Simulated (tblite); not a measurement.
C₄H₃S₂ (doublet state).
SMILES with atom numbers: `[SH:1][c:2]1[cH:3][cH:4][c:5][s:6]1` (hydrogens: H7 on S1; H8 on C3; H9 on C4)

A start from a force field or distance geometry was refined with tblite 0.8.0, GFN2-xTB geometry optimisation, gas phase. Values at the start:

```tsv
coordinate	start
S1–C2	1.800 Å
S1–H7	1.402 Å
C2–C3	1.380 Å
C2–S6	1.734 Å
C3–C4	1.381 Å
C3–H8	1.086 Å
C4–C5	1.383 Å
C4–H9	1.081 Å
C5–S6	1.570 Å
S1–C2–C3	121.6°
S1–C2–S6	127.4°
C2–C3–C4	110.7°
C2–S6–C5	91.0°
C3–C2–S6	111.0°
C3–C4–C5	110.8°
C4–C5–S6	116.4°
```

**Question.** How do these coordinates change at the GFN2-xTB level?

**Answer.** 
```json
{"coordinate": "C5–S6", "GFN2-xTB (Å or °)": "1.696", "change": "+0.126"}
{"coordinate": "S1–H7", "GFN2-xTB (Å or °)": "1.334", "change": "-0.068"}
{"coordinate": "S1–C2", "GFN2-xTB (Å or °)": "1.747", "change": "-0.053"}
{"coordinate": "C3–C4", "GFN2-xTB (Å or °)": "1.421", "change": "+0.040"}
{"coordinate": "C4–C5", "GFN2-xTB (Å or °)": "1.348", "change": "-0.035"}
{"coordinate": "C2–S6", "GFN2-xTB (Å or °)": "1.755", "change": "+0.021"}
{"coordinate": "C2–C3", "GFN2-xTB (Å or °)": "1.365", "change": "-0.015"}
{"coordinate": "C3–H8", "GFN2-xTB (Å or °)": "1.075", "change": "-0.011"}
{"coordinate": "C4–H9", "GFN2-xTB (Å or °)": "1.074", "change": "-0.007"}
{"coordinate": "S1–C2–S6", "GFN2-xTB (Å or °)": "121.9", "change": "-5.5"}
{"coordinate": "S1–C2–C3", "GFN2-xTB (Å or °)": "126.1", "change": "+4.5"}
{"coordinate": "C2–C3–C4", "GFN2-xTB (Å or °)": "112.4", "change": "+1.7"}
{"coordinate": "C4–C5–S6", "GFN2-xTB (Å or °)": "114.9", "change": "-1.5"}
{"coordinate": "C2–S6–C5", "GFN2-xTB (Å or °)": "89.6", "change": "-1.4"}
{"coordinate": "C3–C2–S6", "GFN2-xTB (Å or °)": "111.5", "change": "+0.5"}
{"coordinate": "C3–C4–C5", "GFN2-xTB (Å or °)": "111.2", "change": "+0.4"}
```

The energy falls by 0.574 eV over 50 L-BFGS steps, the largest force on an atom goes from 4.56 to 0.007 eV/Å, and the atoms move by 0.255 Å rms after alignment. The bond that changes most is C5–S6 (ends: carbon bonded to C and S; sulfur bonded to 2 C), which lengthens by 0.126 Å. Bonds longer at the end by more than 0.005 Å: 3 of 9; shorter: 6. Among the dihedrals that turn most is H7–S1–C2–C3, from -109° to -150°. Rotational constants go from 5360, 1907, 1418 to 5263, 1960, 1433 MHz.

Its GFN2-xTB frequencies are all real (lowest 155 cm⁻¹).

One conformer stands for the species.

All values are computed, not measured.

Wall time of the runs with 9 atoms in the input: GFN2-xTB harmonic vibrations run, 0.22 s; GFN2-xTB geometry optimisation, 0.25 s. They ran on one thread of Arm Neoverse V1. This isn't a like-for-like benchmark. The hosts were shared with other jobs, which can slow a run.
